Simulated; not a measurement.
Rock-salt TiN was calculated with BLYP (PAW).

Settings: plane-wave cutoff 520 eV, 16×16×16 k mesh, Fermi–Dirac smearing 0.1 eV, perturbation theory, no spin polarisation, scalar-relativistic PAW data made under PBE.

Computed at the level's own relaxed cell.

```cif
data_N4Ti4
_chemical_formula_sum 'Ti4 N4'
_space_group_name_H-M_alt 'Fm-3m'
_space_group_IT_number 225
_space_group_name_Hall '-F 4 2 3'
_cell_length_a 4.29376
_cell_length_b 4.29376
_cell_length_c 4.29376
_cell_angle_alpha 90.000
_cell_angle_beta 90.000
_cell_angle_gamma 90.000
loop_
_atom_site_label
_atom_site_type_symbol
_atom_site_symmetry_multiplicity
_atom_site_Wyckoff_symbol
_atom_site_fract_x
_atom_site_fract_y
_atom_site_fract_z
_atom_site_occupancy
Ti1 Ti 4 a 0.00000 0.00000 0.00000 1
N1 N 4 b 0.50000 0.50000 0.50000 1
```
(The calculation used a cell of 2 atoms; values per cell refer to that cell.)

Harmonic phonon frequencies (cm⁻¹; i marks an imaginary mode):

```csv
q point,frequencies
Γ,0 0 0 467 467 467
X,…
U,211 259 275 507 510 522
L,…
```

Q: Complete the blanks.

A: 
- X, frequencies: 245 245 282 490 490 529
- L, frequencies: 158 158 256 498 498 567

No imaginary mode appears at these points.
